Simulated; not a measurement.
A calculation on antifluorite Na2Se returned lattice constant a 6.801 Å, bulk modulus 25.5 GPa, cohesive energy 2.68 eV/atom, formation enthalpy -1.184 eV/atom.

Problem. Which level of theory produced these numbers?
A. LDA
B. HSE06
C. PBEsol
D. PBE

Solution. B, HSE06

The others give: PBEsol 6.772 Å, 25.2 GPa, 2.82 eV/atom, -1.044 eV/atom; PBE 6.849 Å, 23.9 GPa, 2.67 eV/atom, -1.073 eV/atom; LDA 6.644 Å, 28.7 GPa, 3.08 eV/atom, -1.076 eV/atom.

Unless a cell is named, each level is at its own relaxed cell (HSE06 26.21, LDA 24.44, PBE 26.77, PBEsol 25.88 Å³/atom).

Caveats: an element that serves as reference has a cell well above its measured volume (PBE). The program's density-functional and Hartree–Fock values are scalar-relativistic unless marked +SOC, with PAW data made under PBE.
